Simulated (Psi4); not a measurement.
How PBE and SAPT0 compare on the interaction energy at the lowest point of the other level's approach curve of weakly bound pairs.

Values in kJ/mol, from Psi4. Where two bases are given, the first is that of PBE. SAPT0 is a level with its own limits. The orientations were chosen at GFN2-xTB, which favours that level's own wells.

| system | basis | PBE | SAPT0 | PBE − SAPT0 |
|---|---|---|---|---|
| CF.[SiH3]Cl singlet | def2-TZVP / jun-cc-pVDZ | -4.8 | -7.8 | 3.0 |
| CBr.FB(F)F singlet | def2-TZVP / jun-cc-pVDZ | -5.8 | -8.6 | 2.8 |
| [GeH4].[SeH2] singlet | def2-TZVP / jun-cc-pVDZ | -1.2 | -1.4 | 0.2 |
| F[Si](F)(F)F.[SiH4] singlet | def2-TZVP / jun-cc-pVDZ | -0.8 | -0.5 | -0.3 |
| O=S=O.O[SiH3] singlet | def2-TZVP / jun-cc-pVDZ | -10.4 | -21.1 | 10.7 |
| CBr.Cl singlet | def2-TZVP / jun-cc-pVDZ | -11.0 | -10.6 | -0.4 |
| Br.C singlet | def2-TZVP / jun-cc-pVDZ | -1.6 | -1.5 | -0.2 |
| N#N.[SiH3]Cl singlet | def2-TZVP / jun-cc-pVDZ | -1.0 | -1.5 | 0.5 |
| C.CC singlet | def2-TZVP / jun-cc-pVDZ | -0.8 | -1.5 | 0.6 |
| C=O.O=S=O singlet | def2-TZVP / jun-cc-pVDZ | -18.9 | -27.3 | 8.4 |
| C#C.O=C=S singlet | def2-TZVP / jun-cc-pVDZ | -2.2 | -6.0 | 3.7 |
| ClB(Cl)Cl.FC(F)F singlet | def2-TZVP / jun-cc-pVDZ | -1.3 | -4.0 | 2.7 |

The mean difference from SAPT0 is 2.7 kJ/mol (median 1.7) and the mean absolute one 2.8 kJ/mol (median 1.7); PBE lies above in 9 and below in 3 of 12 cases. It is closest for Br.C singlet (-0.2), [GeH4].[SeH2] singlet (0.2), F[Si](F)(F)F.[SiH4] singlet (-0.3) and furthest off for O=S=O.O[SiH3] singlet (10.7), C=O.O=S=O singlet (8.4), C#C.O=C=S singlet (3.7).
